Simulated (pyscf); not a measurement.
Single points on ωB97X-D3(BJ)/def2-SVP structures (PySCF, gas phase).

Task: PBE/def2-TZVP puts the barrier of O=Ru(=O)(OH)–OH [singlet] → O=Ru(=O)(=O)=O + hydrogen (H₂) (elimination; singlet surface; H–O, H–O broken, H–H formed) at 48.2 kcal/mol and the reaction energy at +38.2 kcal/mol, from the reactant's lowest minimum found. What do r²SCAN/def2-TZVP, B3LYP-D3(BJ)/def2-TZVP, ωB97M-D3(BJ)/def2-TZVP give on the same structures?

Result: r²SCAN: ΔE‡ = 55.2 kcal/mol, ΔE = +43.3 kcal/mol; B3LYP-D3(BJ): ΔE‡ = 69.6 kcal/mol, ΔE = +58.3 kcal/mol; ωB97M-D3(BJ): ΔE‡ = 87.1 kcal/mol, ΔE = +74.5 kcal/mol. PBE's barrier lies under all of them, by 7.0 to 39.0 kcal/mol. Its reaction energy lies under all of them, by 5.2 to 36.3 kcal/mol. Much of the shift in the barrier follows the reaction energy. On the reactant side the descent ends in a point that may be a rotor saddle (no frequency run), 3.7 kcal/mol over the lowest minimum found and 81.1 kcal/mol under the saddle at ωB97X-D3(BJ)/def2-TZVP. At ωB97X-D3(BJ)/def2-TZVP the barrier from the zero used here is 84.8 kcal/mol. One saddle was located; it need not be the lowest between these sides. Elements past Kr carry the def2 core potentials, without spin-orbit coupling.
